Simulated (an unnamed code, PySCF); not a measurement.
Species: CLiN (charge 0, singlet). SMILES: [Li][N][C]
Geometry from a B3LYP-D3(BJ)/def2-TZVP (unnamed code) optimisation:
```xyz
3

Li     0.0000     0.0000    -1.8676
C      0.0000     0.0000     1.0617
N      0.0000     0.0000    -0.1096
```


Quantity: enthalpy of formation at 298 K (from the atomisation energy, B3LYP-D3(BJ)/def2-TZVP harmonic zero-point and thermal terms from PySCF, and the atoms' enthalpies of formation in the G2/97 table; no spin-orbit terms, and no core term in the frozen-core levels), in eV. Cores are frozen in the correlated levels unless marked. Open shells are spin-unrestricted. Spin-orbit coupling is left out. No relativistic terms. The coupled-cluster limit lacks core correlation, which all-electron functionals hold. Basis-set limits of correlation are two-point, X^-3; Hartree-Fock from the larger set.

```
level                                        program  enthalpy of formation at 298 K (eV)  minus last row
------------------------------------  --------------  -----------------------------------  --------------
HF-D3(BJ)/def2-TZVPD                   PySCF + dftd3                                 5.67            4.29
SVWN5/def2-TZVPD                             unnamed                                -0.54           -1.92
BLYP-D3(BJ)/def2-TZVPD               unnamed + dftd3                                 0.97           -0.41
BLYP/def2-TZVPD                              unnamed                                 1.06           -0.32
revPBE-D3(BJ)/def2-TZVPD             unnamed + dftd3                                 1.29           -0.09
TPSS-D4/def2-TZVPD                     PySCF + dftd4                                 1.37           -0.01
B3LYP/def2-TZVPD                             unnamed                                 1.33           -0.05
PBE0-D3(BJ)/def2-TZVP                unnamed + dftd3                                 1.45            0.07
PW6B95/def2-TZVPD                              PySCF                                 1.37           -0.01
HSE06-D3(BJ)/def2-TZVPD              unnamed + dftd3                                 1.41            0.03
LC-wPBE/def2-TZVPD                           unnamed                                 1.43            0.05
B2GP-PLYP-D4/def2-TZVPD              unnamed + dftd4                                 1.43            0.05
MP2/6-31G*                                   unnamed                                 2.27            0.89
MP2/def2-QZVPPD                              unnamed                                 1.07           -0.31
CCSD(T)/CBS(def2-TZVPPD,def2-QZVPPD)         unnamed                                 1.38            0.00
```
